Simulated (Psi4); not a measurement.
**B3LYP/6-31G(d) (Cartesian functions) run of AlH3Cl− (SMILES [AlH3-][Cl])**

Aim: the vertical singlet–triplet gap of AlH3Cl− at B3LYP/6-31G* (Cartesian functions), from 2 runs. 

The results are computed with Psi4 1.11.

## (1) Starting point

The species is AlH3Cl− (5 atoms), meant as a singlet with charge -1. SMILES: `[AlH3-][Cl]`. Geometry: a GFN2-xTB relaxation, a rough one for these elements and not checked as a minimum.

Bond lengths: Al1–Cl2 2.098 Å, Al1–H3 1.609 Å, Al1–H4 1.608 Å, Al1–H5 1.608 Å. Angles: Cl2–Al1–H3 107.0°, Cl2–Al1–H4 107.0°, Cl2–Al1–H5 107.1°, H3–Al1–H4 111.8°, H3–Al1–H5 111.7°, H4–Al1–H5 111.8°.

## (2) The energy at B3LYP/6-31G(d) (Cartesian functions)

The input, job.inp:

```
memory 1600 mb

molecule {
  -1 1
  Al     0.20628250    -0.00083148    -0.15590241
  Cl    -2.95311281    -0.00398732     2.23790816
  H      0.42724818     2.79394118    -1.33072624
  H     -0.30271523    -2.09081188    -2.30225334
  H      2.62229735    -0.69832939     1.55095492
  units au
  symmetry c1
}

set basis 6-31G*
set reference rks
set puream false
set e_convergence 1e-09
set d_convergence 1e-08
set scf_type pk
set dft_radial_points 99
set dft_spherical_points 590

energy_value, wavefunction = energy("b3lyp", return_wfn=True)
oeprop(wavefunction, "WIBERG_LOWDIN_INDICES", "QUADRUPOLE", "DIPOLE", title="B3LYP")
print_variables()
```

On the command line:

```bash
$ psi4 -n 1 job.inp job.out
```

job.out, cut to the lines that bear on the results:

```text
[...]
  Running in c1 symmetry.
[...]
  Nuclear repulsion =   78.196689845815982
[...]
  Multiplicity = 1
[...]
  Nalpha       = 17
  Nbeta        = 17
[...]
    Number of basis functions: 44
[...]
   @RKS iter   1:  -704.45042510121459   -3.86221e-01   7.54643e-03 DIIS/ADIIS
[...]
   @RKS iter   9:  -704.54012833171964   -7.95808e-13   2.02811e-09 DIIS
[...]
    Orbital Energies [Eh]
    ---------------------
    Doubly Occupied:
       1A   -101.311472     2A    -55.816276     3A     -9.231099
       4A     -6.990450     5A     -6.987271     6A     -6.987268
       7A     -3.905862     8A     -2.460823     9A     -2.457510
      10A     -2.457505    11A     -0.596254    12A     -0.226461
      13A     -0.136691    14A     -0.132662    15A     -0.132630
      16A     -0.073257    17A     -0.073131
[...]
  @RKS Final Energy:  -704.54012833171964
   => Energetics <=
    Nuclear Repulsion Energy =             78.1966898458159818
    One-Electron Energy =               -1137.8140060659115989
    Two-Electron Energy =                 394.0003649245951465
    DFT Exchange-Correlation Energy =     -38.9231770362192506
    Empirical Dispersion Energy =           0.0000000000000000
    VV10 Nonlocal Energy =                  0.0000000000000000
    Total Energy =                       -704.5401283317196430
[...]
 Multipole Moments:
 ------------------------------------------------------------------------------------
     Multipole            Electronic (a.u.)      Nuclear  (a.u.)        Total (a.u.)
 ------------------------------------------------------------------------------------
 L = 1.  Multiply by 2.5417464519 to convert [e a0] to [Debye]
 Dipole X            :         -4.3207368            3.4416347           -0.8791021
 Dipole Y            :         -0.0090031            0.0059608           -0.0030423
 Dipole Z            :          3.2754338           -2.6086279            0.6668059
 Magnitude           :                                                    1.1033857
 L = 2.  Multiply by 1.3450342976 to convert [e a0^2] to [Debye ang]
 Quadrupole XX       :       -124.4879391           95.5676709          -28.9202682
 Quadrupole XY       :         -0.1010608            0.0938432           -0.0072177
[...]
```

Run time: 4.5 s. Hardware: 1 thread of Intel Xeon 6975P-C (Granite Rapids), shared host; peak memory 0.54 GiB.

## (3) The triplet: energy and forces at UB3LYP/6-31G(d) (Cartesian functions)

The input, job.json:

```json
{
 "schema_name": "qcschema_input",
 "schema_version": 1,
 "molecule": {
  "schema_name": "qcschema_molecule",
  "schema_version": 2,
  "symbols": ["Al", "Cl", "H", "H", "H"],
  "geometry": [0.2062825, -0.00083148, -0.15590241, -2.95311281, -0.00398732, 2.23790816, 0.42724818, 2.79394118, -1.33072624, -0.30271523, -2.09081188, -2.30225334, 2.62229735, -0.69832939, 1.55095492],
  "molecular_charge": -1,
  "molecular_multiplicity": 3,
  "fix_symmetry": "c1",
  "fix_com": true,
  "fix_orientation": true
 },
 "driver": "gradient",
 "model": {
  "method": "b3lyp",
  "basis": "6-31G*"
 },
 "keywords": {
  "reference": "uks",
  "puream": false,
  "e_convergence": 1e-09,
  "d_convergence": 1e-08,
  "scf_type": "pk",
  "dft_radial_points": 99,
  "dft_spherical_points": 590,
  "maxiter": 200,
  "scf_properties": ["WIBERG_LOWDIN_INDICES", "DIPOLE", "QUADRUPOLE"]
 }
}
```

On the command line:

```bash
$ psi4 --qcschema job.json -n 1 --memory 1600MB
```

stdout, cut to the lines that bear on the results:

```text
[...]
  Running in c1 symmetry.
[...]
  Nuclear repulsion =   78.196689845815982
[...]
  Multiplicity = 3
[...]
  Nalpha       = 18
  Nbeta        = 16
[...]
    Number of basis functions: 44
[...]
   @UKS iter   1:  -704.20789851059089   -1.43695e-01   7.23754e-03 DIIS/ADIIS
[...]
   @UKS iter  17:  -704.31176583779290   -8.29914e-12   9.92635e-09 DIIS
[...]
   @S^2 Observed:                2.005718798E+00
[...]
  @UKS Final Energy:  -704.31176583779290
   => Energetics <=
    Nuclear Repulsion Energy =             78.1966898458159818
    One-Electron Energy =               -1136.2616627751704073
    Two-Electron Energy =                 392.5616038408575719
    DFT Exchange-Correlation Energy =     -38.8083967492961079
    Empirical Dispersion Energy =           0.0000000000000000
    VV10 Nonlocal Energy =                  0.0000000000000000
    Total Energy =                       -704.3117658377929047
[...]
 Multipole Moments:
 ------------------------------------------------------------------------------------
     Multipole            Electronic (a.u.)      Nuclear  (a.u.)        Total (a.u.)
 ------------------------------------------------------------------------------------
 L = 1.  Multiply by 2.5417464519 to convert [e a0] to [Debye]
 Dipole X            :         44.7007648          -44.7744150           -0.0736502
 Dipole Y            :          0.4664660           -0.0737938            0.3926723
 Dipole Z            :        -34.0208733           33.9356827           -0.0851906
 Magnitude           :                                                    0.4085013
 L = 2.  Multiply by 1.3450342976 to convert [e a0^2] to [Debye ang]
 Quadrupole XX       :       -189.6736274          155.9586826          -33.7149448
 Quadrupole XY       :         -0.2679798            0.1933449           -0.0746349
[...]
  -Total Gradient:
     Atom            X                  Y                   Z
    ------   -----------------  -----------------  -----------------
       1       -0.037614739561     0.026995551247     0.018775011197
       2        0.034110372383    -0.002421535158    -0.024966476166
       3        0.000159151655    -0.015726490688     0.005515912991
       4        0.009020559113    -0.000904316935     0.010024947680
       5       -0.005678418652    -0.007943211781    -0.009347057805
[...]
```

The result, in JSON:

```text
{
 "driver": "gradient",
 "model": {
  "method": "b3lyp",
  "basis": "6-31G*"
 },
 "success": true,
 "return_result": [-0.03761473956063121, 0.026995551247140703, 0.01877501119732959, 0.03411037238288224, -0.002421535157605916, -0.02496647616551969, 0.00015915165495564154, -0.01572649068804624, 0.005515912991308158, 0.00902055911347818, -0.0009043169345994972, 0.01002494767953855, -0.005678418651666545, -0.007943211781079484, -0.00934705780496526],
 "properties": {
  "calcinfo_nbasis": 44,
  "calcinfo_nmo": 44,
  "calcinfo_nalpha": 18,
  "calcinfo_nbeta": 16,
  "calcinfo_natom": 5,
  "nuclear_repulsion_energy": 78.19668984581598,
  "return_energy": -704.3117658377929,
  "return_gradient": [-0.03761473956063121, 0.026995551247140703, 0.01877501119732959, 0.03411037238288224, -0.002421535157605916, -0.02496647616551969, 0.00015915165495564154, -0.01572649068804624, 0.005515912991308158, 0.00902055911347818, -0.0009043169345994972, 0.01002494767953855, -0.005678418651666545, -0.007943211781079484, -0.00934705780496526],
  "scf_one_electron_energy": -1136.2616627751704,
  "scf_two_electron_energy": 392.5616038408576,
  "scf_xc_energy": -38.80839674929611,
  "scf_dipole_moment": [-0.07365019353203195, 0.39267227116138825, -0.08519055934705477],
  "scf_total_energy": -704.3117658377929,
  "scf_total_gradient": [-0.03761473956063121, 0.026995551247140703, 0.01877501119732959, 0.03411037238288224, -0.002421535157605916, -0.02496647616551969, 0.00015915165495564154, -0.01572649068804624, 0.005515912991308158, 0.00902055911347818, -0.0009043169345994972, 0.01002494767953855, -0.005678418651666545, -0.007943211781079484, -0.00934705780496526],
  "scf_iterations": 17
 }
}
```

Wall time 11 s (1 thread of Intel Xeon 6975P-C (Granite Rapids), shared host); peak memory 0.54 GiB.

## (4) What came out

Level: B3LYP/6-31G* (Cartesian functions).

| quantity | value |
| --- | --- |
| singlet: total energy | -704.54013 Eh |
| singlet: HOMO energy | -1.99 eV |
| singlet: LUMO energy | 5.37 eV |
| singlet: HOMO–LUMO gap (to an unbound level, set by the basis) | 7.36 eV |
| triplet: total energy | -704.31177 Eh |
| triplet: HOMO energy (highest over α and β) | 3.55 eV |
| triplet: ⟨S²⟩ | 2.006 |
| triplet: largest force on an atom | 2.569 eV/Å |
| vertical energy of the triplet above the singlet | 6.214 eV |

At this shape the triplet lies 6.21 eV (600 kJ/mol) above the singlet. For an anion a state so high probably lies above electron detachment. The HOMO (triplet) lies at positive energy, 3.55 eV; only total energies tell whether the electron is bound.
